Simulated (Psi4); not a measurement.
H3Si, charge -1, singlet, at the geometry of the source list (a gas-phase anion, which may not be bound at this level); MP2/6-31G (Psi4).

Here is a job for Psi4.
```
memory 2 GB

molecule mol {
-1 1
Si    0.214034    0.214034    0.214034
H    -0.642101   -0.642101    1.070169
H    -0.642101    1.070169   -0.642101
H     1.070169   -0.642101   -0.642101
}

set {
  basis 6-31g
  reference rhf
}

energy('mp2')
print_variables()
```

### Question
What does Psi4 print? Leave out banner, timings and long lists.

### Answer

```
    SCF Algorithm Type (re)set to DF.

   => Loading Basis Set <=

    Name: 6-31G
    Role: ORBITAL
    Keyword: BASIS

         ---------------------------------------------------------
                                   SCF
               by Justin Turney, Rob Parrish, Andy Simmonett
                          and Daniel G. A. Smith
                              RHF Reference
         ---------------------------------------------------------

  ==> Geometry <==

    Molecular point group: cs
    Full point group: C3

    Geometry (in Angstrom), charge = -1, multiplicity = 1:

       Center              X                  Y                   Z               Mass
    ------------   -----------------  -----------------  -----------------  -----------------
         SI           0.039361810888    -0.027833003399     0.000000000000    27.976926534650
         H            0.039361810888     0.828301996601     1.210757728222     1.007825032230
         H            0.039361810888     0.828301996601    -1.210757728222     1.007825032230
         H           -1.171395917334    -0.883968003399     0.000000000000     1.007825032230

  Running in cs symmetry.

  Rotational constants: A =      4.65492  B =      4.65492  C =      2.85257 [cm^-1]
  Rotational constants: A = 139550.89510  B = 139550.89510  C =  85518.00625 [MHz]
  Nuclear repulsion =   15.643727452333430

  Charge       = -1
  Multiplicity = 1
  Electrons    = 18
  Nalpha       = 9
  Nbeta        = 9

  ==> Algorithm <==

  SCF Algorithm Type is DF.
  DIIS enabled.
  MOM disabled.
  Fractional occupation disabled.
  Guess Type is SAD.
  Energy threshold   = 1.00e-08
  Density threshold  = 1.00e-08
  Integral threshold = 1.00e-12

  ==> Primary Basis <==

  Basis Set: 6-31G
    Blend: 6-31G
    Number of shells: 13
    Number of basis functions: 19
    Number of Cartesian functions: 19
    Spherical Harmonics?: false
    Max angular momentum: 1

   => Loading Basis Set <=

    Name: (6-31G AUX)
    Role: JKFIT
    Keyword: DF_BASIS_SCF

  ==> Integral Setup <==

  SCF_SUBTYPE=INCORE selected. In-core MEM_DF algorithm will be used.
  Using in-core AOs.

  ==> MemDFJK: Density-Fitted J/K Matrices <==

    J tasked:                   Yes
    K tasked:                   Yes
    wK tasked:                   No
    Algorithm:                 Core
    Schwarz Cutoff:           1E-12
    Mask sparsity (%):       0.0000
    Fitting Condition:        1E-10

   => Auxiliary Basis Set <=

  Basis Set: (6-31G AUX)
[...]
  @DF-RHF Final Energy:  -290.55503040491527
    Total Energy =                       -290.5550304049152714
[...]

  //>>>>>>>>>>>>>>>>>>>>>>>>>>>>>>>>>>>//
  //               DFMP2               //
  //<<<<<<<<<<<<<<<<<<<<<<<<<<<<<<<<<<<//

   => Loading Basis Set <=

    Name: (6-31G AUX)
    Role: RIFIT
    Keyword: DF_BASIS_MP2

	 --------------------------------------------------------
	                          DF-MP2
	      2nd-Order Density-Fitted Moller-Plesset Theory

	        Rob Parrish, Justin Turney, Andy Simmonett,
	           Ed Hohenstein, and C. David Sherrill
	 --------------------------------------------------------

   => Auxiliary Basis Set <=

  Basis Set: (6-31G AUX)
    Blend: CC-PVDZ-RI
    Number of shells: 42
    Number of basis functions: 118
    Number of Cartesian functions: 135
    Spherical Harmonics?: true
    Max angular momentum: 3

	 --------------------------------------------------------
	                 NBF =    19, NAUX =   118
	 --------------------------------------------------------
	   CLASS    FOCC     OCC    AOCC    AVIR     VIR    FVIR
	   PAIRS       0       9       9      10      10       0
	 --------------------------------------------------------

	-----------------------------------------------------------
	 ==================> DF-MP2 Energies <====================
	-----------------------------------------------------------
	 Reference Energy          =    -290.5550304049152714 [Eh]
	 Singles Energy            =      -0.0000000000000000 [Eh]
	 Same-Spin Energy          =      -0.0069169306696982 [Eh]
	 Opposite-Spin Energy      =      -0.0545691496417953 [Eh]
	 Correlation Energy        =      -0.0614860803114935 [Eh]
	 Total Energy              =    -290.6165164852267822 [Eh]
	-----------------------------------------------------------
	 ================> DF-SCS-MP2 Energies <==================
	-----------------------------------------------------------
	 SCS Same-Spin Scale       =       0.3333333333333333 [-]
	 SCS Opposite-Spin Scale   =       1.2000000000000000 [-]
	 SCS Same-Spin Energy      =      -0.0023056435565661 [Eh]
	 SCS Opposite-Spin Energy  =      -0.0654829795701544 [Eh]
	 SCS Correlation Energy    =      -0.0677886231267205 [Eh]
	 SCS Total Energy          =    -290.6228190280419881 [Eh]
	-----------------------------------------------------------

  Variable Map:
  ----------------------------------------------------------------------------
[...]
  Array Variable Map:
  ----------------------------------------------------------------------------
[...]
[...]
```
